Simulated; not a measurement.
Born–Oppenheimer molecular dynamics of C3H6O2 (11 atoms, charge 0, multiplicity 1). It starts at the highest image of a converged band. Of that band: Neighbouring images differ by up to 1.6 eV, so the band resolves the path poorly. A vibrational analysis at the climbing image gives 2 clearly imaginary modes (377i, 179i cm⁻¹): a point of higher order. A lower path may pass nearby, or the ends, which weren't checked, may share the extra mode.

Level of theory: UKS LDA/6-31G.

| Property | Result |
| --- | --- |
| ensemble | NVE (velocity Verlet) |
| time step | 0.5 fs |
| steps asked | 200 |
| starting velocities drawn for | 300 K |
| seed | 10274 |

Frames 2.5 fs apart, positions in Å, forces in eV/Å.

Velocities at 35 fs (Å/ps):

```
O 2.24 -2.12 -4.87
C 3.31 -5.95 0.30
C 1.92 1.28 3.69
O -0.20 2.40 1.44
C -6.38 3.31 1.60
H 7.28 -16.04 17.85
H 5.35 14.43 1.84
H -16.24 -12.20 -9.18
H -7.65 -1.75 -7.62
H -2.39 5.29 -3.87
H -4.90 22.16 -11.34
```

```xyz
11
Properties=species:S:1:pos:R:3:forces:R:3 time_fs=35 energy_less_start_eV=0.128 T=191
O -1.487 0.962 -0.229 0.68 -0.39 -0.08
C -0.133 0.561 0.240 -0.09 1.80 0.12
C 0.054 -0.439 1.334 -0.29 -0.96 -0.03
O 0.438 -1.533 -0.079 0.52 -0.63 0.05
C 0.580 -0.256 -0.808 0.01 0.98 -0.51
H -1.779 1.752 0.290 0.03 -0.09 0.02
H 0.442 1.492 0.524 -0.44 -0.11 -0.32
H 1.343 -1.836 0.145 0.21 -0.57 0.41
H -0.945 -0.898 1.595 0.22 0.25 0.11
H 1.649 0.086 -0.982 -0.79 -0.60 0.20
H 0.046 -0.383 -1.763 -0.06 0.33 0.03
11
Properties=species:S:1:pos:R:3:forces:R:3 time_fs=37.5 energy_less_start_eV=0.113 T=204
O -1.480 0.956 -0.242 0.73 -0.33 0.12
C -0.125 0.551 0.242 -0.19 2.61 0.39
C 0.058 -0.438 1.343 -0.41 -1.01 -0.07
O 0.438 -1.528 -0.075 -0.10 -0.47 -0.21
C 0.565 -0.246 -0.805 0.13 0.47 -0.96
H -1.761 1.710 0.334 -0.15 -0.06 -0.05
H 0.439 1.517 0.517 -0.59 -0.63 -0.39
H 1.318 -1.885 0.136 0.56 -0.49 0.32
H -0.955 -0.894 1.579 0.33 0.28 0.15
H 1.621 0.082 -0.986 -0.34 -0.44 0.18
H 0.033 -0.319 -1.785 0.03 0.07 0.52
11
Properties=species:S:1:pos:R:3:forces:R:3 time_fs=40 energy_less_start_eV=0.086 T=227
O -1.470 0.949 -0.253 0.53 -0.13 0.37
C -0.118 0.554 0.245 -0.63 1.81 0.31
C 0.060 -0.442 1.352 0.07 -0.60 -0.37
O 0.438 -1.525 -0.073 0.54 -0.94 0.01
C 0.549 -0.233 -0.808 -0.20 -0.23 -0.37
H -1.753 1.664 0.376 -0.30 -0.12 -0.21
H 0.405 1.510 0.489 -0.01 0.02 -0.06
H 1.318 -1.959 0.143 -0.60 0.39 -0.17
H -0.948 -0.874 1.572 -0.10 0.01 0.25
H 1.577 0.052 -0.979 0.91 0.04 -0.04
H 0.021 -0.253 -1.779 -0.20 -0.25 0.27
11
Properties=species:S:1:pos:R:3:forces:R:3 time_fs=42.5 energy_less_start_eV=0.124 T=194
O -1.459 0.941 -0.264 0.22 -0.01 0.49
C -0.114 0.566 0.250 -0.96 0.35 0.11
C 0.062 -0.449 1.359 0.44 -0.13 -0.61
O 0.439 -1.525 -0.070 -0.14 -0.71 -0.02
C 0.534 -0.221 -0.812 0.76 -0.50 0.37
H -1.763 1.611 0.405 -0.43 -0.08 -0.29
H 0.370 1.506 0.458 0.68 0.96 0.35
H 1.289 -2.013 0.142 -0.43 0.63 -0.28
H -0.946 -0.854 1.580 -0.37 -0.19 0.25
H 1.578 0.023 -0.974 0.67 0.16 -0.11
H -0.003 -0.200 -1.758 -0.43 -0.46 -0.25
11
Properties=species:S:1:pos:R:3:forces:R:3 time_fs=45 energy_less_start_eV=0.121 T=197
O -1.446 0.933 -0.272 -0.05 0.03 0.46
C -0.115 0.581 0.255 -0.36 0.45 0.23
C 0.066 -0.457 1.362 0.11 0.08 -0.57
O 0.440 -1.528 -0.067 -1.81 0.40 -0.34
C 0.522 -0.212 -0.814 1.96 -0.52 0.26
H -1.798 1.553 0.418 -0.47 -0.01 -0.25
H 0.371 1.550 0.446 0.41 0.19 0.33
H 1.242 -2.034 0.126 0.93 -0.05 -0.01
H -0.963 -0.842 1.601 0.05 -0.08 0.05
H 1.614 0.002 -0.976 -0.64 0.05 -0.08
H -0.050 -0.174 -1.750 -0.13 -0.52 -0.08
11
Properties=species:S:1:pos:R:3:forces:R:3 time_fs=47.5 energy_less_start_eV=0.120 T=198
O -1.434 0.926 -0.279 -0.33 0.17 0.43
C -0.117 0.597 0.262 0.44 0.85 0.34
C 0.071 -0.465 1.363 -0.23 0.26 -0.43
O 0.434 -1.529 -0.066 -1.57 0.39 -0.25
C 0.520 -0.205 -0.816 1.52 -0.58 -0.05
H -1.859 1.494 0.415 -0.30 -0.07 -0.26
H 0.395 1.603 0.452 -0.17 -0.91 0.17
H 1.240 -2.053 0.108 0.57 0.19 -0.05
H -0.977 -0.836 1.626 0.47 0.02 -0.14
H 1.619 -0.015 -0.982 -0.80 0.13 -0.16
H -0.104 -0.179 -1.744 0.39 -0.45 0.41
11
Properties=species:S:1:pos:R:3:forces:R:3 time_fs=50 energy_less_start_eV=0.073 T=238
O -1.423 0.919 -0.284 -0.66 0.33 0.34
C -0.117 0.618 0.270 0.73 0.12 0.22
C 0.075 -0.471 1.362 -0.01 0.55 -0.43
O 0.423 -1.530 -0.065 -0.28 -0.18 -0.07
C 0.524 -0.202 -0.817 -0.07 -0.69 0.38
H -1.939 1.430 0.398 0.01 -0.17 -0.27
H 0.411 1.609 0.469 -0.25 -0.80 0.16
H 1.268 -2.059 0.086 -0.62 0.86 -0.13
H -0.966 -0.830 1.643 0.31 -0.07 -0.16
H 1.582 -0.023 -0.998 0.37 0.32 -0.34
H -0.137 -0.210 -1.716 0.47 -0.25 0.30
11
Properties=species:S:1:pos:R:3:forces:R:3 time_fs=52.5 energy_less_start_eV=0.038 T=268
O -1.415 0.913 -0.288 -0.77 0.36 0.05
C -0.114 0.638 0.279 0.35 -1.53 -0.07
C 0.079 -0.475 1.359 0.52 0.83 -0.56
O 0.410 -1.530 -0.065 -0.32 0.28 -0.22
C 0.529 -0.201 -0.816 -0.64 -0.61 1.13
H -2.018 1.356 0.365 0.23 -0.12 -0.07
H 0.415 1.572 0.496 0.19 0.39 0.30
H 1.268 -2.019 0.059 -0.23 0.39 0.15
H -0.938 -0.828 1.651 -0.21 -0.26 -0.03
H 1.564 -0.014 -1.034 0.86 0.28 -0.33
H -0.145 -0.256 -1.674 0.04 -0.02 -0.35
11
Properties=species:S:1:pos:R:3:forces:R:3 time_fs=55 energy_less_start_eV=0.071 T=240
O -1.409 0.908 -0.292 -0.58 0.32 -0.29
C -0.110 0.651 0.288 0.03 -2.24 -0.19
C 0.085 -0.474 1.353 0.51 0.78 -0.48
O 0.396 -1.530 -0.066 -0.85 0.90 -0.38
C 0.531 -0.204 -0.810 0.27 -0.10 0.78
H -2.084 1.276 0.329 0.30 -0.01 0.24
H 0.429 1.555 0.540 0.27 0.86 0.24
H 1.258 -1.957 0.041 0.80 -0.42 0.48
H -0.920 -0.841 1.657 -0.28 -0.22 0.02
H 1.588 0.010 -1.087 -0.34 -0.11 0.13
H -0.149 -0.302 -1.650 -0.15 0.24 -0.55
11
Properties=species:S:1:pos:R:3:forces:R:3 time_fs=57.5 energy_less_start_eV=0.116 T=201
O -1.405 0.905 -0.297 -0.40 0.35 -0.38
C -0.104 0.654 0.296 0.35 -1.20 0.08
C 0.094 -0.470 1.345 -0.07 0.39 -0.13
O 0.380 -1.526 -0.068 0.62 0.26 -0.18
C 0.534 -0.207 -0.800 0.16 0.31 -0.43
H -2.132 1.194 0.306 0.39 0.02 0.38
H 0.454 1.581 0.597 -0.43 -0.18 -0.25
H 1.283 -1.915 0.050 -0.21 -0.18 0.44
H -0.916 -0.865 1.663 0.20 0.08 -0.06
H 1.596 0.028 -1.132 -0.85 -0.38 0.50
H -0.159 -0.335 -1.655 0.24 0.52 0.03
11
Properties=species:S:1:pos:R:3:forces:R:3 time_fs=60 energy_less_start_eV=0.165 T=159
O -1.403 0.903 -0.303 -0.34 0.37 -0.23
C -0.098 0.651 0.304 0.33 -0.44 0.12
C 0.102 -0.464 1.336 -0.40 0.02 0.14
O 0.365 -1.522 -0.070 1.74 -0.27 0.04
C 0.537 -0.209 -0.793 -0.81 0.41 -0.85
H -2.156 1.114 0.305 0.49 0.01 0.34
H 0.456 1.600 0.639 -0.71 -0.71 -0.56
H 1.298 -1.884 0.084 -1.03 0.00 0.28
H -0.901 -0.885 1.666 0.40 0.28 -0.03
H 1.560 0.025 -1.150 0.03 -0.28 0.42
H -0.156 -0.337 -1.660 0.31 0.61 0.33
11
Properties=species:S:1:pos:R:3:forces:R:3 time_fs=62.5 energy_less_start_eV=0.112 T=204
O -1.402 0.903 -0.310 -0.28 0.32 0.01
C -0.089 0.645 0.313 -0.20 -0.65 -0.32
C 0.109 -0.458 1.327 -0.19 -0.13 0.16
O 0.357 -1.518 -0.073 0.83 -0.04 -0.05
C 0.537 -0.208 -0.789 -1.27 0.37 -0.20
H -2.153 1.034 0.324 0.38 0.04 0.26
H 0.419 1.582 0.650 -0.24 -0.09 -0.39
H 1.261 -1.856 0.137 -0.06 -0.39 0.31
H -0.866 -0.891 1.669 0.01 0.18 0.19
H 1.527 0.007 -1.144 1.18 -0.04 0.13
H -0.138 -0.305 -1.648 -0.17 0.43 -0.09
```

Of the whole run (100 fs, mean temperature of the second half 218 K): The conserved energy stayed within 0.15 meV per atom of its start (net change 0.08 meV per atom), so the integration is sound. A run of 0.1 ps of so small a system gives no equilibrium averages. The orbitals were unrestricted but ended closed-shell. Limits of this set-up: no polarisation functions.

Time of the run: 11 min on 1 thread of AMD EPYC (Zen 3), with other jobs on the host, peak memory 0.13 GiB.
